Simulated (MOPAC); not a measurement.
**C3H7N (allylamine) at PM7-**

What is the adiabatic ionisation energy of C3H7N (allylamine) at PM7-? 

The calculation is run with MOPAC 23.2.5.

2 further runs of the same task are left out: 2 set aside as unsound or not needed.

### Step 1. The system as given

The species is C3H7N (11 atoms), meant as a singlet with charge 0. As SMILES, `C=CCN`. All atoms were displaced at random from a relaxed shape. The run starts from this shape.

Bond lengths: C1–C2 1.323 Å, C2–C3 1.474 Å, C3–N4 1.446 Å, C1–H5 1.078 Å, C1–H6 1.086 Å, C2–H7 1.096 Å, C3–H8 1.119 Å, C3–H9 1.118 Å, N4–H10 1.009 Å, N4–H11 0.987 Å. Some angles: C1–C2–C3 124.7°, C2–C3–N4 111.2°, C1–C2–H7 119.8°, C3–C2–H7 115.5°, C2–C1–H5 121.1°, C2–C1–H6 122.2°, C2–C3–H8 109.8°, C2–C3–H9 110.2°, N4–C3–H8 111.8°, N4–C3–H9 107.7°.

### Step 2. A structure relaxation at PM7-

job.mop reads:

```
PM7- EF MULLIK DISP CYCLES=300 GRADIENTS GNORM=0.02 AUX(PRECISION=6) THREADS=1
optimise of C3H7N

C     -1.449121     1.145964     0.061698
C     -0.783598     0.004364     0.126102
C      0.678484    -0.106218     0.277582
N      1.253108    -0.912349    -0.776243
H     -2.523788     1.159297    -0.016030
H     -0.947480     2.109206     0.072094
H     -1.328855    -0.946592     0.105528
H      0.924373    -0.511944     1.291059
H      1.148480     0.906362     0.226650
H      2.240843    -1.045566    -0.621782
H      0.859133    -1.817816    -0.780678
```

Started as:

```console
$ mopac job.mop
```

job.out (excerpt; [...] marks lines left out):

```text
MOPAC v23.2.5
PM7- CALCULATION RESULTS
[...]
 *  GNORM      - EXIT WHEN GRADIENT NORM DROPS BELOW 0.020
[...]
           Empirical Formula: C3 H7 N  =    11 atoms
      MOLECULAR POINT GROUP   :   C1
[...]
 CYCLE:     1 TIME:   0.008 TIME LEFT:  2.00D  GRAD.:    78.267 HEAT:  18.16883
[...]
 CYCLE:    78 TIME:   0.000 TIME LEFT:  2.00D  GRAD.:     0.037 HEAT:  14.58092
[...]
     SCF FIELD WAS ACHIEVED
[...]
                              SUM =         14.58092 KCAL/MOL = FINAL HEAT OF FORMATION
          TOTAL ENERGY            =       -648.55769 EV
          ELECTRONIC ENERGY       =      -2206.40242 EV
          CORE-CORE REPULSION     =       1557.84473 EV
          COSMO AREA              =        106.54 SQUARE ANGSTROMS
          COSMO VOLUME            =         89.55 CUBIC ANGSTROMS
          GRADIENT NORM           =          0.03734          =       0.01126 PER ATOM
          IONIZATION POTENTIAL    =          9.544163 EV
          HOMO LUMO ENERGIES (EV) =         -9.544  0.974
          NO. OF FILLED LEVELS    =         12
          MOLECULAR WEIGHT        =         57.0950         POINT GROUP:  C1
[...]
                             CARTESIAN COORDINATES
   1    C       -1.536984711     0.999402592     0.410681928
   2    C       -0.733996779     0.194911774    -0.283253396
   3    C        0.739470507     0.092498138    -0.014081504
   4    N        1.241667540    -1.219226666    -0.489027281
   5    H       -2.592968251     1.097296719     0.212387883
   6    H       -1.210897860     1.624165308     1.226431543
   7    H       -1.090394682    -0.425728721    -1.107409304
   8    H        0.967956740     0.277912047     1.058739494
   9    H        1.269898409     0.886979959    -0.595767249
  10    H        2.230373666    -1.317395516    -0.330253115
  11    H        0.762941246    -1.984115360    -0.042734337
           Empirical Formula: C3 H7 N  =    11 atoms
[...]
              NET ATOMIC CHARGES AND DIPOLE CONTRIBUTIONS
  ATOM NO.   TYPE          CHARGE      No. of ELECS.   s-Pop       p-Pop
    1          C          -0.349426        4.3494     1.09209     3.25733
    2          C          -0.111978        4.1120     1.09697     3.01501
    3          C          -0.120558        4.1206     1.06218     3.05838
    4          N          -0.641874        5.6419     1.64039     4.00148
    5          H           0.148578        0.8514     0.85142
    6          H           0.144429        0.8556     0.85557
    7          H           0.161021        0.8390     0.83898
    8          H           0.118569        0.8814     0.88143
    9          H           0.155760        0.8442     0.84424
   10          H           0.247349        0.7527     0.75265
   11          H           0.248130        0.7519     0.75187
 DIPOLE           X         Y         Z       TOTAL
 POINT-CHG.     0.245     0.396     0.839     0.959
 HYBRID         0.341    -0.243     0.921     1.011
 SUM            0.585     0.153     1.759     1.861
[...]
 * JOB ENDED NORMALLY *
[...]
```

Wall time 0.18 s (1 thread of AMD EPYC 9R45 (Zen 5), shared host).

Steps, from the record of the run:

```tsv
step	energy from the first frame kept (eV)	largest force (eV/Å)
0	0.0000	1.8348
4	-0.0887	0.3717
8	-0.0987	0.0460
12	-0.1002	0.0474
16	-0.1034	0.0718
20	-0.1124	0.3221
24	-0.1212	0.1287
28	-0.1302	0.4409
32	-0.1408	0.1458
36	-0.1481	0.1101
40	-0.1521	0.0918
44	-0.1539	0.0516
48	-0.1553	0.0126
52	-0.1554	0.0240
56	-0.1552	0.0273
60	-0.1555	0.0188
64	-0.1556	0.0022
68	-0.1556	0.0012
72	-0.1556	0.0014
76	-0.1556	0.0009
77	-0.1556	0.0009
```

After the run. Bond lengths: C1–C2 1.332 Å, C2–C3 1.501 Å, C3–N4 1.483 Å, C1–H5 1.079 Å, C1–H6 1.078 Å, C2–H7 1.092 Å, C3–H8 1.112 Å, C3–H9 1.118 Å, N4–H10 1.006 Å, N4–H11 1.007 Å. Some angles: C1–C2–C3 122.7°, C2–C3–N4 109.6°, C1–C2–H7 122.7°, C3–C2–H7 114.6°, C2–C1–H5 123.3°, C2–C1–H6 124.2°, C2–C3–H8 111.3°, C2–C3–H9 108.9°, N4–C3–H8 112.8°, N4–C3–H9 107.5°.

### Step 3. The doublet cation: a geometry optimisation at PM7-

job.mop reads:

```
PM7- CHARGE=1 DOUBLET DISP GNORM=0.05 CYCLES=300 THREADS=1 AUX(PRECISION=6)
C3H7N

C     -1.536985 +1     0.999403 +1     0.410682 +1
C     -0.733997 +1     0.194912 +1    -0.283253 +1
C      0.739471 +1     0.092498 +1    -0.014082 +1
N      1.241668 +1    -1.219227 +1    -0.489027 +1
H     -2.592968 +1     1.097297 +1     0.212388 +1
H     -1.210898 +1     1.624165 +1     1.226432 +1
H     -1.090395 +1    -0.425729 +1    -1.107409 +1
H      0.967957 +1     0.277912 +1     1.058739 +1
H      1.269898 +1     0.886980 +1    -0.595767 +1
H      2.230374 +1    -1.317396 +1    -0.330253 +1
H      0.762941 +1    -1.984115 +1    -0.042734 +1
```

Started as:

```console
$ mopac job.mop
```

job.out (excerpt; [...] marks lines left out):

```text
MOPAC v23.2.5
PM7- CALCULATION RESULTS
[...]
 *  GNORM      - EXIT WHEN GRADIENT NORM DROPS BELOW 0.050
[...]
           Empirical Formula: C3 H7 N  =    11 atoms
      MOLECULAR POINT GROUP   :   C1
[...]
 CYCLE:     1 TIME:   0.008 TIME LEFT:  2.00D  GRAD.:   144.911 HEAT:  224.4358
[...]
 CYCLE:    66 TIME:   0.000 TIME LEFT:  2.00D  GRAD.:     0.032 HEAT:  205.1290
[...]
     SCF FIELD WAS ACHIEVED
[...]
                              SUM =        205.12895 KCAL/MOL = FINAL HEAT OF FORMATION
          TOTAL ENERGY            =       -640.29474 EV
          ELECTRONIC ENERGY       =      -2203.67808 EV
          CORE-CORE REPULSION     =       1563.38334 EV
          COSMO AREA              =        106.69 SQUARE ANGSTROMS
          COSMO VOLUME            =         89.30 CUBIC ANGSTROMS
          GRADIENT NORM           =          0.03159          =       0.00953 PER ATOM
          IONIZATION POTENTIAL    =         15.360021 EV
          ALPHA SOMO LUMO (EV)    =        -15.364 -4.619
          BETA  SOMO LUMO (EV)    =        -15.360 -7.467
          NO. OF ALPHA ELECTRONS  =         12
          NO. OF BETA  ELECTRONS  =         11
          MOLECULAR WEIGHT        =         57.0950         POINT GROUP:  C1
[...]
              NET ATOMIC CHARGES AND DIPOLE CONTRIBUTIONS
  ATOM NO.   TYPE          CHARGE      No. of ELECS.   s-Pop       p-Pop
    1          C          -0.150842        4.1508     1.11635     3.03449
    2          C          -0.261032        4.2610     1.07923     3.18180
    3          C          -0.176288        4.1763     1.07722     3.09907
    4          N          -0.069412        5.0694     1.52348     3.54593
    5          H           0.183483        0.8165     0.81652
    6          H           0.161631        0.8384     0.83837
    7          H           0.184070        0.8159     0.81593
    8          H           0.238064        0.7619     0.76194
    9          H           0.247131        0.7529     0.75287
   10          H           0.318504        0.6815     0.68150
   11          H           0.324690        0.6753     0.67531
 DIPOLE           X         Y         Z       TOTAL
 POINT-CHG.     3.810    -2.458     0.031     4.535
 HYBRID         0.453    -0.470     0.019     0.653
 SUM            4.263    -2.928     0.050     5.172
[...]
                    (S**2)  =    0.759113
[...]
 * JOB ENDED NORMALLY *
[...]
```

Run time: 0.2 s. Hardware: 1 thread of AMD EPYC 9R45 (Zen 5), shared host.

Step by step:

```tsv
step	energy from the first frame kept (eV)	largest force (eV/Å)
0	0.0000	5.0502
3	-0.6961	1.8897
6	-0.7840	1.8834
9	-0.8018	0.1877
12	-0.8073	0.1989
15	-0.8173	0.2058
18	-0.8237	0.1236
21	-0.8271	0.0661
24	-0.8284	0.0406
27	-0.8291	0.0479
30	-0.8295	0.0328
33	-0.8304	0.0198
36	-0.8310	0.0319
39	-0.8323	0.0430
42	-0.8346	0.0463
45	-0.8366	0.0587
48	-0.8370	0.0199
51	-0.8372	0.0080
54	-0.8371	0.0234
57	-0.8372	0.0332
60	-0.8372	0.0031
63	-0.8372	0.0035
65	-0.8372	0.0007
```

After the run. Bond lengths: C1–C2 1.333 Å, C2–C3 1.496 Å, C3–N4 1.420 Å, C1–H5 1.091 Å, C1–H6 1.085 Å, C2–H7 1.093 Å, C3–H8 1.140 Å, C3–H9 1.144 Å, N4–H10 1.009 Å, N4–H11 1.012 Å. Some angles: C1–C2–C3 122.6°, C2–C3–N4 112.4°, C1–C2–H7 121.9°, C3–C2–H7 115.5°, C2–C1–H5 122.8°, C2–C1–H6 125.1°, C2–C3–H8 112.5°, C2–C3–H9 110.3°, N4–C3–H8 110.1°, N4–C3–H9 110.1°.

### Step 4. Outcome

Level: PM7-.

| quantity | value |
| --- | --- |
| run 1, PM7-: total energy at the end | -23.83406 Eh |
| run 1, PM7-: dipole moment | 1.86 D |
| run 1, PM7-: HOMO energy | -9.54 eV |
| run 1, PM7-: LUMO energy | 0.97 eV |
| run 1, PM7-: HOMO–LUMO gap | 10.52 eV |
| run 1, PM7-: heat of formation | 14.6 kcal/mol |
| doublet cation: total energy at the end | -23.53040 Eh |
| doublet cation: HOMO energy (over α and β) | -15.36 eV |
| doublet cation: LUMO energy (over α and β) | -7.47 eV |
| doublet cation: heat of formation | 205.1 kcal/mol |
| doublet cation: ⟨S²⟩ | 0.759 |
| adiabatic ionisation energy (to the doublet cation, no zero-point term) | 8.263 eV |

In words: The adiabatic ionisation energy (to the doublet cation, no zero-point term) is 8.26 eV (797 kJ/mol). The optimisation (run 1, PM7-) took 77 steps and changed the energy by -0.156 eV. Mulliken charges (run 1, PM7-) run from -0.81 on N4 to +0.32 on H11. The optimisation (doublet cation) took 65 steps and changed the energy by -0.837 eV.
